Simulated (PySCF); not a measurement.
Structure with atom numbers: `[cH:1]1[cH:2][n:3][n:4][cH:5][n:6]1`. Hydrogens are named by the atom that carries them.

Calculated, not measured (PySCF 2.14.0 with density-fitted response routines): NMR shieldings at B97-2/pcSseg-2/GIAO, PBE0-D3(BJ)/def2-TZVP geometry. Isolated molecule, non-relativistic Hamiltonian, one computed conformer.

List the cross peaks expected in HSQC, COSY and HMBC spectra.

Answers



HSQC (one-bond C–H):
```tsv
δH	δC
10.01 (H(C5))	166.9 (C5)
9.56 (H(C2))	158.6 (C2)
8.53 (H(C1))	153.9 (C1)
```

COSY cross peaks (H two or three bonds apart, from the bond graph; peaks can be absent where the dihedral angle is near 90°):
```tsv
δH	δH
9.56 (H(C2))	8.53 (H(C1))
```

HMBC (two and three bonds, from the bond graph):
```tsv
δH	δC
10.01 (H(C5))	153.9 (C1)
9.56 (H(C2))	153.9 (C1)
8.53 (H(C1))	166.9 (C5), 158.6 (C2)
```

References, each an isolated molecule treated in the same way: TMS for ¹H (σ = 31.64 ppm), ¹³C (σ = 185.38 ppm).

Shifts are as computed. Against solution values, carbons near 30 ppm lie about +3 ppm off and those near 130 ppm about +7 ppm. Of 1211 compounds with measured shifts, 218 miss one by over three times the rms of a fit or turn the order of signals round; such compounds aren't used in these exercises.

Time and hardware: the B97-2/pcSseg-2 NMR shielding run behind this (9 atoms in its input) took 41 s on one thread of Arm Neoverse N1, with a peak memory of 0.93 GiB. The host was shared with other jobs.
